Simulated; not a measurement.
Reaction: CH2ClF (chloro(fluoro)methane, SMILES FCCl) → CH2F (SMILES [CH2]F, doublet) + Cl (doublet) (the C-Cl bond breaks)
Each species at its own B3LYP-D3(BJ)/def2-TZVP minimum.

Wanted: bond dissociation energy (enthalpy at 298 K, B3LYP-D3(BJ) rigid-rotor harmonic-oscillator terms), in kcal/mol. Radicals and triplets start from unrestricted determinants; spin-orbit coupling is neglected. CBS(X,Y): correlation extrapolated as X^-3, Hartree-Fock from the larger set (Q,5: extrapolated as (X+1)exp(-9√X)). A bracket is a step between two methods taken in the basis named. Functionals run without relativity, which enters their misses. Double hybrids freeze cores in their MP2 part. '+ core + X2C': CCSD(T) terms for core correlation (cc-pwCVTZ, 1s frozen past Ne) and scalar relativity (cc-pVTZ-DK).

CCSD(T)/CBS(cc-pV(Q+d)Z,cc-pV(5+d)Z) + [CCSDT(Q) - CCSD(T)]/cc-pV(D+d)Z + core + X2C gives 86.2 kcal/mol.

Task: What does PBE/def2-TZVPD give here, and how do the other levels compare?

Result: PBE gives 86.7 kcal/mol, 0.5 kcal/mol above it. Differences of the others: B3LYP/def2-TZVPD -6.7; wB97M-V/def2-TZVPD 0.0; B2PLYP/def2-TZVPD -4.5; CCSD(T)/CBS(cc-pV(Q+d)Z,cc-pV(5+d)Z) + core + X2C 0.0 kcal/mol. Nearer than PBE: wB97M-V/def2-TZVPD, CCSD(T)/CBS(cc-pV(Q+d)Z,cc-pV(5+d)Z) + core + X2C.
